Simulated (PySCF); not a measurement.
H₂O, triplet, at the geometry of the source list (a higher spin typed on purpose: for a closed-shell molecule this is an excited state), atoms displaced at random by about 0.08 Å a coordinate. Base run: PySCF with B3LYP/def2-SVP, gradient.

PySCF was given this input:
```python
from pyscf import gto, scf, dft

mol = gto.M(
    atom='''
O    -0.14811082    0.53456114   -0.02519942
H    -0.84520671   -0.04688155    0.05995853
H     0.74561196   -0.19114655    0.06199381
''',
    basis='def2-svp',
    spin=2,
    verbose=4,
)

mf = dft.UKS(mol)
mf.xc = 'b3lyp'
mf.kernel()
g = mf.nuc_grad_method()
grad = g.kernel()
```

The coordinate followed is x of atom 1.

Variants of this job, named by their change:

| change | dE/dx (Eh/bohr) | net force (Eh/bohr) |
|---|---|---|
| base | -0.020425 | 0.000004 |
| finite difference step (bohr) = 0.01; conv_tol = 1e-11 | -0.020456 | - |
| grids.level = 0; grid_response = off | -0.020746 | 0.002347 |
| finite difference step (bohr) = 0.05; conv_tol = 1e-11 | -0.021145 | - |
| grid_response = on | -0.020427 | 0.000000 |
| density fitting = on; auxbasis_response = off | -0.020749 | 0.001213 |
| grids.level = 0; grid_response = on | -0.035984 | 0.000000 |
| finite difference step (bohr) = 0.2; conv_tol = 1e-11 | -0.031576 | - |
| density fitting = on | -0.020434 | 0.000004 |
| grids.level = 1; grid_response = off | -0.020433 | 0.000143 |
| finite difference step (bohr) = 1e-3; conv_tol = 1e-11 | -0.020427 | - |
| conv_tol = 1e-6 | -0.020453 | 0.000004 |

The net force is zero for an exact gradient.

Open shells are given as the SCF converged; they aren't shown to be the lowest states, and a large step between rows can be another state.
